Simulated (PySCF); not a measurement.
An unknown shows these calculated signals:

1H NMR (500 MHz, computed): δ 6.64 (m, 2H), 6.55 (br, 1H), 5.27 (m, 2H).

13C{1H} NMR (computed): δ 159.8 (CH), 124.8 (CH).

PySCF 2.14.0 with density-fitted response routines calculation with geometry from PBE0-D3(BJ)/def2-SVP and KT3/pcSseg-2 with gauge-including orbitals; equivalent nuclei averaged, non-relativistic, a single conformation, no solvent model.

Chemical shifts δ = σref − σ; 1H (31.35 ppm), 13C (181.31 ppm) vs TMS, all at this level.

Q: Which of these does the molecule contain: a Si–CH3 group, a tert-butyl group, a non-aromatic C=C double bond, a nitrile?

A: 
- A Si–CH3 group: no.
- A tert-butyl group: no.
- A non-aromatic C=C double bond: yes.
- A nitrile: no.

The data belong to Borole, C₄H₅B; they needn't prove each group on their own.

Carbon signals by region: 2 in the sp2 and nitrile region (100–160 ppm).

Hydrogens on boron are broadened and split by 11B (spin 3/2, 80 %) and 10B (spin 3). A carbon bonded to boron is broadened by the quadrupolar boron nucleus and is often missing from a measured spectrum. Shifts are as computed, not scaled to solution data. Of 1211 compounds with measured shifts, 218 miss one by over three times the rms of a fit or turn the order of signals round; such compounds aren't used in these exercises. Multiplicities follow the n + 1 count of equivalent neighbours, as no J values were calculated; m marks all less simple cases, F and P coupling included.

Timing: the KT3/pcSseg-2 NMR shielding run behind this (10 atoms in its input) took 22 s of wall time on one thread (processor not recorded).
